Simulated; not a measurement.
Saddle point of C3H4O2, singlet (C₃H₄O₂ (C=CC(=O)O) → C₃H₄O₂ (C=CC(=O)O); bonds formed: H1–O6; bonds broken: H1–O2), PBE0-D4/def2-TZVP structure:

```
9
angstrom
H -0.4020 -2.2064 0.7127
O -1.1793 -1.2800 1.1691
C -0.3248 -0.7489 0.3936
C -0.2670 0.6767 0.0952
C 0.6510 1.1661 -0.7292
O 0.4556 -1.6383 -0.0716
H -1.0099 1.2964 0.5820
H 1.3771 0.5098 -1.1961
H 0.6992 2.2246 -0.9558
```

Energies are electronic, without zero-point energy. Barriers and step energies count from the start structure reached by relaxing down the imaginary mode; all methods use the PBE0-D4 structures, on which another method's saddle can fall below an end. Basis: def2-TZVPP, with def2-QZVPP for the basis limit; cores frozen in the correlated methods. B3LYP uses VWN-RPA correlation. Extrapolation: Hartree–Fock as exp(−7.88 √X), correlation as X^−2.97.

```tsv
method	barrier (kcal/mol)	step energy (kcal/mol)
SPW92	25.95	0.39
PBE-D4	29.27	0.42
BLYP-D4	31.79	0.37
r2SCAN-D4	32.39	0.39
B97M-V	35.65	0.36
PBE0-D4	33.38	0.35
B3LYP-D4	34.84	0.32
r2SCAN0-D4	?	0.33
BHLYP-D4	39.59	0.24
CAM-B3LYP-D4	35.20	0.38
wB97X-V	35.04	0.47
wB97M-V	34.65	0.48
B2PLYP	34.33	0.36
PBE-QIDH	?	0.34
RPA on PBE	?	0.35
HF	47.35	0.23
MP2	33.08	0.35
CCSD	37.38	0.27
CCSD(T)	34.90	0.32
```

Task: Fill in the withheld barriers. (An estimate is asked for; the value comes from the calculation.)

Result: By the calculation: RPA on PBE 33.56; PBE-QIDH 34.70; r2SCAN0-D4 35.20 kcal/mol. Each is the energy of the saddle less that of the start structure, by the same method.

For comparison, the barrier by CCSD(T) at an estimated basis limit (MP2 extrapolated from triple and quadruple zeta, plus CCSD(T) − MP2 in triple zeta) is 34.89 kcal/mol.

T1 diagnostic: at most 0.020. The restricted Hartree–Fock reference is unstable towards an unrestricted one at one or more of these structures.

For scale, one of the runs: CCSD(T)/def2-TZVPP, 211 basis functions, launched by `dft run in.yaml --threads 4 --pin off --events-out ev --progress --plain --max-ram 9574MiB`. Hardware: 4 CPU threads of an Arm Neoverse V2, shared host. Wall time 61 s; peak host memory 3.2 GiB.
